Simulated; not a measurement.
**AlB (charge -1): composite energy at a relaxed geometry, by script**

The task is a composite energy at a relaxed geometry, for AlB (charge -1).

All numbers are computed with an electronic-structure code, driven from Python. The levels of theory stand in the script.

## (1) Starting point

Bond lengths: Al1–B2 2.110 Å.

The script holds or builds the structure itself.

## (2) The script

composite_alb.py

```python
'''A composite energy for AlB(-): DFT geometry, MP2 basis limit, coupled-cluster correction.'''

import itertools

import dft as az
from ase import Atoms
from ase.data import atomic_numbers, covalent_radii
import numpy as np

BASIS_SET = 'def2-SVP'
FUNCTIONAL = 'pbe0'
NET_CHARGE = -1

atoms = Atoms(['Al', 'B'], positions=[
    (0.0, 0.0, 0.0),
    (0.0, 0.0, 2.11),
])
mol = az.Crystal.molecule_from_ase(atoms)

base = (
    mol.calculation()
    .basis(gaussian=BASIS_SET)
    .functional(FUNCTIONAL)
    .charge(NET_CHARGE)
    .spin('collinear', total=3)
)
symbols = [site.symbol for site in mol.cartesian_sites]
start = np.array([site.position_ang for site in mol.cartesian_sites], dtype=float)
r = base.relax(force_tolerance=0.01, max_steps=100).run(threads=1, backend='cpu').report
end = np.array(r['positions_ang'])
# pairs closer than 1.2 times the sum of covalent radii, before or after
radius = [covalent_radii[atomic_numbers[s]] for s in symbols]
span = lambda where, i, j: np.linalg.norm(where[i] - where[j])
bonded = [(i, j) for i, j in itertools.combinations(range(len(symbols)), 2) if min(span(start, i, j), span(end, i, j)) < 1.2 * (radius[i] + radius[j])]
print('pair        before    after (A)')
for i, j in bonded:
    print(f'{symbols[i]}{i}-{symbols[j]}{j}'.ljust(10), f'{span(start, i, j):8.4f} {span(end, i, j):8.4f}')

minimum = az.Crystal.molecule()
for symbol, place in zip(symbols, end):
    minimum = minimum.atom(symbol, place.tolist())
at_minimum = minimum.calculation()
at_minimum = at_minimum.charge(NET_CHARGE)
at_minimum = at_minimum.spin('collinear', total=3)
# MP2 extrapolated to the basis limit, plus the small-basis difference CCSD(T) - MP2
level = lambda method, basis: at_minimum.basis(gaussian=basis).correlation(method).run(threads=1, backend='cpu').report
small, large, cluster = level('mp2', 'cc-pVDZ'), level('mp2', 'cc-pVTZ'), level('ccsd_t', 'cc-pVDZ')
corr = lambda each: (each['free_energy_ev'] - each['reference_energy_ev']) / 27.211386246
mp2_limit = (27 * corr(large) - 8 * corr(small)) / 19
pieces = {'HF / cc-pVTZ': large['reference_energy_ev'] / 27.211386246, 'MP2 correlation, DZ-TZ limit': mp2_limit, 'CCSD(T) - MP2 / cc-pVDZ': corr(cluster) - corr(small)}
for name, value in pieces.items():
    print(f'{name:32s} {value:14.6f} Ha')
print(f'{"sum":32s} {sum(pieces.values()):14.6f} Ha')
print('T1 diagnostic', round(cluster['correlation']['coupled_cluster']['t1_diagnostic'], 4))
```

## (3) The calls as engine input

The package turns the script's settings into the engine's input (first run):

```yaml
crystal:
  periodic: [false, false, false]
  atoms:
    - { symbol: Al, position_ang: [0.0, 0.0, 0.0] }
    - { symbol: B, position_ang: [0.0, 0.0, 2.11] }
basis:
  gaussian:
    orbitals: def2-SVP
hamiltonian:
  xc: pbe0
magnetization:
  spin_polarized: true
  initial_magnetization: 3.0
total_charge: -1.0
relax:
  f_tol: 0.01
  max_steps: 100
```

## (4) Launch

Launch:

```
$ python composite_alb.py
```

Log:

```text
pair        before    after (A)
Al0-B1       2.1100   2.0665
HF / cc-pVTZ                        -266.489463 Ha
MP2 correlation, DZ-TZ limit          -0.133468 Ha
CCSD(T) - MP2 / cc-pVDZ               -0.037874 Ha
sum                                 -266.660804 Ha
T1 diagnostic 0.0522
```

Wall time 5.8 s (1 thread of Arm Neoverse V1, shared host); peak memory 0.17 GiB.

## (5) How the relaxation of run 0 went

Step by step:

| step | E - E(step 1) (eV) | largest force component (eV/Å) |
| --- | --- | --- |
| 1 | 0.0000 | 0.4352 |
| 2 | -0.0092 | 0.1060 |
| 3 | -0.0097 | 0.0025 |

Step 1 is the start.

Before: Bond lengths: Al1–B2 2.110 Å.

After: Bond lengths: Al1–B2 2.067 Å.

Run 0 is this relaxation; the runs after it count from 1.

## (6) The runs side by side

One row for each of the 3 runs:

```tsv
run	basis	method	energy (eV)	<S²>	iterations in all	CPU time (s)
1	cc-pVDZ	mp2	-7253.9949	3.75	51	0.26
2	cc-pVTZ	mp2	-7254.9291	3.76	34	0.55
3	cc-pVDZ	ccsd_t	-7255.0255	3.75	273	1.2
```

## (7) What came out

| quantity | value |
| --- | --- |
| T1 diagnostic | 0.0522 |
| composite energy | -266.660804 Ha |
| runs compared | 3 |

What this shows: All 3 runs converged (34 to 273 cycles). A T1 diagnostic under about 0.02 supports a single-reference treatment; this one lies above (open shells tolerate somewhat more). Run 0: The relaxation took 2 moves; the largest shift is 0.022 Å. What to keep in mind:
- The sum leaves out core correlation, relativity, the Hartree-Fock basis error and zero-point energy; a DZ-TZ extrapolation is rough.
- The species is open-shell (spin multiplicity 4).
- Inner cores stay frozen, so this is valence correlation.
- For Al to Cl the sets with a tight d function, cc-pV(X+d)Z, are usual.
- The spin state was assumed, and another may lie lower.
- An extrapolation from small basis sets is rough.
- Anions want diffuse functions, which this basis lacks.
